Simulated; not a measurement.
Geometry optimisation, UKS PBE0/def2-SVP.

The input (input.yaml):

```yaml
crystal:
  periodic: [false, false, false]
  atoms:
    - { symbol: "N", position_ang: [-1.474, 0.0638, -0.1049] }
    - { symbol: C, position_ang: [-0.2543, -0.1477, 0.0609] }
    - { symbol: C, position_ang: [0.4586, -1.13, 0.5975] }
    - { symbol: S, position_ang: [2.1634, -0.5246, 0.3462] }
    - { symbol: C, position_ang: [0.9725, 0.7022, -0.3673] }
    - { symbol: H, position_ang: [-2.263, -0.5022, 0.1892] }
    - { symbol: H, position_ang: [-1.848, 0.9485, -0.5697] }
    - { symbol: H, position_ang: [0.1867, -2.0349, 1.0815] }
    - { symbol: H, position_ang: [1.0446, 1.7089, 0.174] }
    - { symbol: H, position_ang: [3.48979, -0.38781, -0.0093] }
magnetization:
  spin_polarized: true
basis:
  gaussian: { orbitals: def2-SVP }
hamiltonian:
  xc: pbe0
relax:
  f_tol: 0.02
  max_steps: 50
```

Launched with:

```bash
$ dft run input.yaml --threads 2 --pin off --max-ram 3072MiB --backend cpu --events-out ev --progress --plain --runs-dir out
```

**Question.** Where does it end, and by what steps?

**Answer.** The run converged. After 20 steps the energy has fallen by 3.090 eV; H10 moved furthest, 0.88 Å. The start is strongly strained (largest force component 8 eV/Å).

```csv
step,energy less start (eV),largest force component (eV/Å),accepted
0,0.0000,8.071,yes
1,-1.3817,3.053,yes
2,-2.0702,1.969,yes
3,-2.6104,1.347,yes
4,-2.9410,1.133,yes
5,-3.0256,0.924,yes
6,-2.9793,0.858,no
7,-3.0558,0.508,yes
8,-3.0628,0.910,yes
9,-3.0821,0.064,yes
10,-3.0805,0.464,no
11,-3.0845,0.047,yes
12,-3.0817,0.659,no
13,-3.0882,0.052,yes
14,-3.0888,0.099,yes
15,-3.0888,0.117,no
16,-3.0897,0.038,yes
17,-3.0898,0.039,yes
18,-3.0903,0.024,yes
19,-3.0904,0.027,yes
20,-3.0904,0.008,yes
```

```xyz
10
Properties=species:S:1:pos:R:3
N -1.433 0.164 -0.024
C -0.103 -0.051 0.151
C 0.552 -1.131 0.751
S 2.074 -0.256 0.699
C 0.963 0.845 -0.193
H -2.053 -0.633 0.031
H -1.694 0.868 -0.700
H 0.381 -2.190 0.918
H 0.996 1.903 0.092
H 2.793 -0.822 -0.327
```

Whether the end is a true minimum wasn't checked by a vibrational analysis.

Run time: 48 s on 2 threads of Intel(R) Xeon(R) 6975P-C (Granite Rapids), with other jobs on the host, peak memory 0.33 GiB.
